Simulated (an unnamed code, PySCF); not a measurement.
Cohesive energy (eV/atom) of 26 elemental solids other than molecular ones, computed with PBE (unnamed code, PySCF; the runs differ in potentials, basis or settings) and with PBE0 (unnamed code, PySCF; the runs differ in potentials, basis or settings). The set holds measured phases with no doubt noted on the run or the magnetic state but for the caveats below. 23 more of the class have both values but aren't in it, for one of these reasons: built or high-temperature cells, doubts on the run or the magnetic state, unlike cells, values of zero, layered or molecular crystals. Solids without a value at one level (not run, failed, or a magnetic order lost), or held back for tests, aren't counted.

All rows, in order of the shift (worked out from unrounded values):

```json
[
 {"solid": "fcc Cu", "PBE": "3.52", "PBE0": "3.08", "shift (eV/atom)": "-0.45"},
 {"solid": "fcc Pb", "PBE": "2.95", "PBE0": "2.74", "shift (eV/atom)": "-0.21"},
 {"solid": "hcp Lu", "PBE": "4.17", "PBE0": "3.98", "shift (eV/atom)": "-0.19"},
 {"solid": "bcc Ba", "PBE": "1.88", "PBE0": "1.73", "shift (eV/atom)": "-0.15"},
 {"solid": "fcc Ag", "PBE": "2.53", "PBE0": "2.38", "shift (eV/atom)": "-0.15"},
 {"solid": "fcc Au", "PBE": "3.05", "PBE0": "2.91", "shift (eV/atom)": "-0.14"},
 {"solid": "fcc Ca", "PBE": "1.91", "PBE0": "1.79", "shift (eV/atom)": "-0.12"},
 {"solid": "white tin (β-Sn)", "PBE": "3.13", "PBE0": "3.01", "shift (eV/atom)": "-0.12"},
 {"solid": "diamond", "PBE": "7.72", "PBE0": "7.63", "shift (eV/atom)": "-0.09"},
 {"solid": "fcc Sr", "PBE": "1.61", "PBE0": "1.54", "shift (eV/atom)": "-0.07"},
 {"solid": "hcp Tl", "PBE": "2.01", "PBE0": "1.94", "shift (eV/atom)": "-0.07"},
 {"solid": "bcc Li", "PBE": "1.61", "PBE0": "1.54", "shift (eV/atom)": "-0.07"},
 {"solid": "bcc Na", "PBE": "1.08", "PBE0": "1.03", "shift (eV/atom)": "-0.06"},
 {"solid": "bcc Cs", "PBE": "0.71", "PBE0": "0.66", "shift (eV/atom)": "-0.05"},
 {"solid": "bcc K", "PBE": "0.87", "PBE0": "0.82", "shift (eV/atom)": "-0.05"},
 {"solid": "bcc Rb", "PBE": "0.77", "PBE0": "0.72", "shift (eV/atom)": "-0.05"},
 {"solid": "fcc Al", "PBE": "3.43", "PBE0": "3.40", "shift (eV/atom)": "-0.04"},
 {"solid": "body-centred tetragonal In", "PBE": "2.32", "PBE0": "2.28", "shift (eV/atom)": "-0.04"},
 {"solid": "hcp Be", "PBE": "3.73", "PBE0": "3.70", "shift (eV/atom)": "-0.03"},
 {"solid": "grey tin (α-Sn)", "PBE": "3.17", "PBE0": "3.15", "shift (eV/atom)": "-0.02"},
 {"solid": "diamond-structure Ge", "PBE": "3.73", "PBE0": "3.72", "shift (eV/atom)": "-0.01"},
 {"solid": "α-phase Ga", "PBE": "2.63", "PBE0": "2.62", "shift (eV/atom)": "-0.01"},
 {"solid": "hcp Mg", "PBE": "1.50", "PBE0": "1.51", "shift (eV/atom)": "+0.01"},
 {"solid": "diamond-structure Si", "PBE": "4.49", "PBE0": "4.51", "shift (eV/atom)": "+0.02"},
 {"solid": "hcp Zn", "PBE": "1.11", "PBE0": "1.17", "shift (eV/atom)": "+0.06"},
 {"solid": "hcp Cd", "PBE": "0.75", "PBE0": "0.87", "shift (eV/atom)": "+0.12"}
]
```

The shift from PBE to PBE0 has a median of -0.06 eV/atom, and eight in ten lie between -0.17 eV/atom and +0.02 eV/atom; PBE0 is the larger in 4 of 26. Each level is at its own cell, so the shift holds the change of volume too.

The unnamed code's runs of these crystals have no spin polarisation.

Spin–orbit coupling is left out, also for the solids with elements from indium on (body-centred tetragonal In, bcc Ba, white tin (β-Sn), grey tin (α-Sn), hcp Tl, bcc Cs, fcc Pb, hcp Lu, fcc Au); its size isn't shown.

Free atoms are spin-polarised, in the lowest state found; at levels without +SOC their spin–orbit coupling is left out. The solid named is at each level's own relaxed cell; a reference phase can be a single point on another level's cell. Caveats: the cell is over a tenth larger than the published one (another phase or state, or a fault of the published cell, is possible) (PBE: hcp Tl). The unnamed code's density-functional and Hartree–Fock values are scalar-relativistic unless marked +SOC, with PAW data made under PBE.
